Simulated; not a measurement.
`NC#CF` + H₂ → `C#CN` + H–F at 700 K and 1 bar (hydrogenolysis of a C–F bond).

Calculated with an electronic-structure code (gas phase, PBE0-D4/def2-TZVP geometries, no zero-point term in ΔE). CCSD(T)/CBS adds triple-zeta CCSD(T) − MP2 to the extrapolated MP2 energy (def2 sets, frozen cores). This one scheme is used for every species. One conformer a species, not always the lowest.

```json
{"species": "`NC#CF`", "CCSD(T)/CBS energy (Eh)": "-231.67987", "H − E (kJ/mol)": "147.7", "S (J/(mol·K))": "347.9"}
{"species": "H₂", "CCSD(T)/CBS energy (Eh)": "-1.17544", "H − E (kJ/mol)": "46.8", "S (J/(mol·K))": "155.3"}
{"species": "`C#CN`", "CCSD(T)/CBS energy (Eh)": "-132.52893", "H − E (kJ/mol)": "160.3", "S (J/(mol·K))": "317.0"}
{"species": "H–F", "CCSD(T)/CBS energy (Eh)": "-100.39570", "H − E (kJ/mol)": "45.2", "S (J/(mol·K))": "198.5"}
```

H − E and S are ideal-gas, rigid-rotor, harmonic terms from PBE0-D4/def2-TZVP, for one conformer and one mirror image of each species. For small species the MP2-based limit differs from directly extrapolated CCSD(T) by up to some mEh (0.8 for H₂); such offsets cancel only in part. 1 Eh = 2625.50 kJ/mol, R = 8.31446 J/(mol·K).

**Question.** By hand: ΔE, ΔH, ΔS and ΔG.

**Answer.** ΔE = (-132.52893) + (-100.39570) − (-231.67987) − (-1.17544) = -0.06932 Eh = -182.0 kJ/mol. Δ(H − E) = 160.3 + 45.2 − 147.7 − 46.8 = 11.0, so ΔH = -171.0 kJ/mol. ΔS = 317.0 + 198.5 − 347.9 − 155.3 = 12.3 J/(mol·K). ΔG = -171.0 − 700 × (12.3)/1000 = -179.6 kJ/mol.

**Question.** By hand: the equilibrium constant, and the temperature at which ΔG would vanish if ΔH and ΔS stayed fixed.

**Answer.** log₁₀ K = −ΔG/(RT ln 10) = 13.4. ΔH and −TΔS have one sign here, so there is no such temperature.

The number of gas molecules stays the same, so ΔS is small and ΔH decides. A doubt of 5 kJ/mol in ΔE shifts log₁₀ K by 0.4 here. Other conformers and mirror images would add mixing entropy, several J/(mol·K) or more a flexible species. These are equilibria of isolated gas molecules and say nothing of rates. Largest T1 diagnostic: 0.013 (customary marks: 0.02 for closed shells, 0.045 for open ones).

ΔS is within the doubt of such terms, so its sign, and with it that verdict, could turn.

Wall times of runs on species here (2 to 6 atoms): PBE0-D4/def2-TZVP relaxation (4 runs), 0.15 to 14 s each; PBE0-D4/def2-TZVP vibrational analysis (4 runs), 0.15 to 45 s each. They ran on 2 threads of Intel Xeon 6975P-C (where recorded). Some hosts were shared, so the times are rough. The program was a development build.
